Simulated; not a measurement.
Elastic constant C44 (GPa) of solids drawn from the class of elemental solids other than molecular ones, at two levels: PBE (plane waves, PAW), and r²SCAN+rVV10 (PAW).

```csv
solid,PBE,r²SCAN+rVV10,shift (%)
body-centred tetragonal In,5.70,5.17,-9.3
hcp Ti,44.3,52.1,+17.6
hcp Ru,188,206,+9.6
hcp Mg,18.4,22.5,+22
hcp Zr,26.6,34.1,+28
hcp Zn,32.1,47.5,+48
diamond,558,590,+5.7
fcc Cu,80.6,99.0,+23
fcc Al,27.7,41.5,+50
diamond-structure Si,74.2,81.2,+9.4
```

The shifts run from -9.3 % to +50 %, with a median of +19.9 %.

Of 10 rows, r²SCAN+rVV10 is the larger in 9 and the smaller in 1.

The program's runs of these crystals have no spin polarisation. Meta-GGAs and exact exchange favour moments, which can bear on hcp Ti.

Spin–orbit coupling is left out, also for the solids with elements from indium on (body-centred tetragonal In); its size isn't shown.

Each level is taken at its own relaxed cell. The program's density-functional and Hartree–Fock values are scalar-relativistic unless marked +SOC, with PAW data made under PBE.
